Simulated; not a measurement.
We consider wurtzite MgTe, described by r²SCAN+rVV10 (PAW).

Numerical settings: plane-wave cutoff 560 eV, 12×12×6 k mesh (along the axes of the cell as run), Fermi–Dirac smearing 0.01 eV, scalar-relativistic PAW data made under PBE.

Results at a series of volumes:

| V (Å³/atom) | E − E_lowest (meV/atom) | P (GPa) |
|---|---|---|
| 32.073 | 6.85 | 1.706 |
| 32.742 | 1.64 | 0.807 |
| 33.410 | 0.00 | -0.005 |
| 34.078 | 1.57 | -0.738 |
| 34.746 | 6.05 | -1.400 |

**Question.** Estimate the bulk modulus from the pressures at 32.742 and 34.078 Å³/atom, and compare it with a fit to all energies.

**Answer.** B = −V dP/dV. Between V = 32.742 and 34.078 Å³/atom, dP/dV = (-0.738 − (0.807))/(34.078 − 32.742) = -1.16 GPa per Å³/atom; at the midpoint 33.410 Å³/atom this gives B ≈ 38.6 GPa. The third-order Birch–Murnaghan fit gives V0 = 33.406 Å³/atom, B0 = 38.6 GPa, B′ = 4.1, which lies within 1 % of that estimate.

Shape and atoms are relaxed at each volume.

Note: the bulk modulus comes from volumes at which shape and atoms were relaxed.

Spin–orbit coupling is not included.

The computed numbers hold no vibrational or temperature effects.

The program is an electronic-structure code.
